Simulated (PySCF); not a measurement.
Work out the structure from these simulated measurements.

Elements present: C, H and N. Monoisotopic mass: 73.0891 u.

| Item | Value |
| --- | --- |
| Dipole | 0.92 D [wB97X-D/def2-SVPD] |
| Rotational structure | rotational constants A, B, C: 17.641, 2.131, 2.005 GHz [GFN2-xTB] |
| Triplet | lowest triplet excitation (Tamm–Dancoff): 6.24 eV [TDA wB97X-D/def2-SVPD] |
| NMR, other nuclei | isotropic shieldings of nuclei other than C and H, by class: 194 (1 N) ppm [GIAO PBE0/pcSseg-1] |
| UV, first state | lowest singlet excitation: 6.37 eV (195 nm, f = 0.003) [TDDFT wB97X-D/def2-SVPD] |
| 13C NMR | chemical shifts (computed TMS as zero) by class: 50.1 (2 C), 18.3 (2 C) ppm [GIAO PBE0/pcSseg-1] |
| UV, strongest line | among the 8 lowest singlet transitions: S4 at 7.83 eV (158 nm, f = 0.100) [TDDFT wB97X-D/def2-SVPD] |

Electronic properties: PySCF, gas phase, density fitting. Levels stand in brackets. Isolated species at its GFN2-xTB geometry (one conformer only). NMR values are class means; diastereotopic atoms form classes of their own.

Task: Which formula fits the mass and the elements?

Result: C4H11N (calculated 73.0891). No other formula that holds each of these elements comes within 0.0003 u with a fitting electron parity and a possible valence count.

Task: What is the compound? Reason from the data.

Result: Numbering: `[CH3:1][CH2:2][NH:3][CH2:4][CH3:5]`. Its formula, C4H11N, gives 0 degrees of unsaturation, so no ring and no π bond. 4 carbons fall into 2 classes; from least to most shielded: sp3 carbon bound to nitrogen [C2/C4] (50.1 ppm, 2 C), methyl carbon [C1/C5] (18.3 ppm, 2 C). The other shieldings belong to: 194 ppm, secondary amine nitrogen [N3]. The optimised geometry has point group Cs and is an asymmetric top. Structure: diethylamine, `CCNCC`. Computed isomers that give other values at the same levels: `CCN(C)C` (13C chemical shifts (computed TMS as zero) by class: 56.4 (1 C), 47.0 (2 C), 16.4 (1 C) ppm); `CCCNC` (13C chemical shifts (computed TMS as zero) by class: 60.5 (1 C), 40.4 (1 C), 28.8 (1 C), 14.2 (1 C) ppm); `CCCCN` (rotational constant A: 12.251 GHz; this holds for the one conformer computed). The assignments are read from this structure; whether some other isomer fits the data as well wasn't checked.

Shape of the structure used: `[CH3:1][CH2:2][NH:3][CH2:4][CH3:5]`: C1–C2–N3–C4 178°, C2–N3–C4–C5 -178°.

Time and hardware: 5 timed runs behind this (inputs of 16 atoms) needed 12 to 23 s of wall time each (median 13 s), on one thread (processor not recorded). Among them: PBE0/pcSseg-1 NMR shielding (3 runs), 12 to 13 s each; TDDFT wB97X-D/def2-SVPD, 23 s. The times give a sense of scale, and aren't a controlled comparison.
